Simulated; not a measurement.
Born–Oppenheimer molecular dynamics of BH₃O (5 atoms, charge 0, multiplicity 1). It starts at the highest image of a converged band. Of that band: Neighbouring images differ by up to 1.5 eV, so the band resolves the path poorly. A vibrational analysis at the climbing image gives one clearly imaginary mode, 1049i cm⁻¹: a first-order saddle point.

Theory: RKS PBE-D4/def2-SVP.

| Property | Result |
| --- | --- |
| ensemble | NVE (velocity Verlet) |
| time step | 0.5 fs |
| steps asked | 200 |
| starting velocities drawn for | 300 K |
| seed | 10247 |

Frames 0.5 fs apart, positions in Å.

Velocities at 35.0 fs (Å/ps):

```
B 1.41 0.47 -0.11
O 0.28 -3.45 0.42
H -2.69 8.32 5.50
H -9.24 29.59 -14.29
H -7.69 11.84 3.21
```

```xyz
5
Properties=species:S:1:pos:R:3 time_fs=35.0 energy_less_start_eV=0.028 T=229
B 0.013 0.108 -0.576
O 0.659 0.095 0.991
H 0.187 -0.160 1.806
H 1.555 0.402 1.235
H -1.107 0.053 -0.021
5
Properties=species:S:1:pos:R:3 time_fs=35.5 energy_less_start_eV=0.027 T=231
B 0.014 0.108 -0.576
O 0.660 0.093 0.991
H 0.185 -0.156 1.809
H 1.550 0.416 1.228
H -1.112 0.058 -0.020
5
Properties=species:S:1:pos:R:3 time_fs=36.0 energy_less_start_eV=0.025 T=235
B 0.015 0.109 -0.576
O 0.660 0.091 0.991
H 0.183 -0.151 1.813
H 1.546 0.430 1.220
H -1.117 0.063 -0.020
5
Properties=species:S:1:pos:R:3 time_fs=36.5 energy_less_start_eV=0.024 T=239
B 0.015 0.109 -0.576
O 0.660 0.090 0.992
H 0.180 -0.147 1.818
H 1.542 0.444 1.211
H -1.123 0.067 -0.021
5
Properties=species:S:1:pos:R:3 time_fs=37.0 energy_less_start_eV=0.022 T=244
B 0.016 0.110 -0.575
O 0.660 0.088 0.992
H 0.177 -0.142 1.823
H 1.539 0.457 1.201
H -1.129 0.071 -0.024
5
Properties=species:S:1:pos:R:3 time_fs=37.5 energy_less_start_eV=0.020 T=248
B 0.017 0.110 -0.575
O 0.661 0.086 0.992
H 0.175 -0.136 1.829
H 1.536 0.470 1.192
H -1.136 0.074 -0.027
5
Properties=species:S:1:pos:R:3 time_fs=38.0 energy_less_start_eV=0.019 T=253
B 0.018 0.111 -0.574
O 0.661 0.085 0.992
H 0.172 -0.130 1.833
H 1.533 0.482 1.181
H -1.143 0.076 -0.033
5
Properties=species:S:1:pos:R:3 time_fs=38.5 energy_less_start_eV=0.016 T=259
B 0.018 0.111 -0.573
O 0.661 0.083 0.992
H 0.171 -0.123 1.838
H 1.530 0.493 1.171
H -1.149 0.077 -0.039
5
Properties=species:S:1:pos:R:3 time_fs=39.0 energy_less_start_eV=0.012 T=269
B 0.019 0.112 -0.572
O 0.661 0.081 0.992
H 0.170 -0.116 1.842
H 1.528 0.504 1.160
H -1.156 0.078 -0.047
5
Properties=species:S:1:pos:R:3 time_fs=39.5 energy_less_start_eV=0.007 T=282
B 0.019 0.113 -0.571
O 0.662 0.080 0.993
H 0.170 -0.107 1.845
H 1.525 0.515 1.150
H -1.162 0.078 -0.056
5
Properties=species:S:1:pos:R:3 time_fs=40.0 energy_less_start_eV=0.000 T=300
B 0.020 0.114 -0.569
O 0.662 0.078 0.993
H 0.171 -0.098 1.848
H 1.522 0.524 1.139
H -1.167 0.077 -0.067
5
Properties=species:S:1:pos:R:3 time_fs=40.5 energy_less_start_eV=-0.008 T=321
B 0.020 0.115 -0.568
O 0.662 0.076 0.993
H 0.173 -0.088 1.850
H 1.520 0.533 1.128
H -1.172 0.076 -0.079
```

Of the whole run (100 fs, mean temperature of the second half 318 K): The conserved energy stayed within 0.057 meV per atom of its start (net change 0.02 meV per atom), so the integration is sound. A run of 0.1 ps of so small a system gives no equilibrium averages. The orbitals stay closed-shell, which can raise the energy where a bond breaks towards radicals; this wasn't checked here.

Time of the run: 100 s on 1 thread of Arm Neoverse V2, with other jobs on the host, peak memory 0.079 GiB.
